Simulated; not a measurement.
Input for the program: R-r2SCAN/def2-TZVPPD on CH4O (SMILES CO) with ghost functions. Files ending in .json are basis or fitting sets from the Basis Set Exchange.

Input:
```yaml
crystal:
  periodic: [false, false, false]
  atoms:
    - {symbol: C, position_ang: [0.66407957, 0.27617476, 0.22817687]}
    - {symbol: O, position_ang: [-0.66549499, 0.28879574, 0.72999770]}
    - {symbol: H, position_ang: [1.40429290, 0.40827952, 1.02489155]}
    - {symbol: H, position_ang: [0.74869172, 1.10872802, -0.46896618]}
    - {symbol: H, position_ang: [0.88957495, -0.65115430, -0.30866484]}
    - {symbol: H, position_ang: [-0.74764998, -0.41743990, 1.38284481]}
basis:
  gaussian:
    orbitals: def2-TZVPPD.json
    ghost_atoms:
      - {symbol: C, position_ang: [-0.25518642, 1.55912569, 3.80461296]}
      - {symbol: I, position_ang: [0.04370399, -0.54752268, 4.18220198]}
      - {symbol: H, position_ang: [-0.52432823, 1.64366790, 2.75749487]}
      - {symbol: H, position_ang: [-1.05233698, 1.88892881, 4.46036335]}
      - {symbol: H, position_ang: [0.67961504, 2.05858709, 4.03061693]}
hamiltonian:
  xc: {name: r2SCAN}
scf: {lower_state_search: off}
```

**Question.** Give the final energy of this run.

**Answer.** -115.7074 hartree.
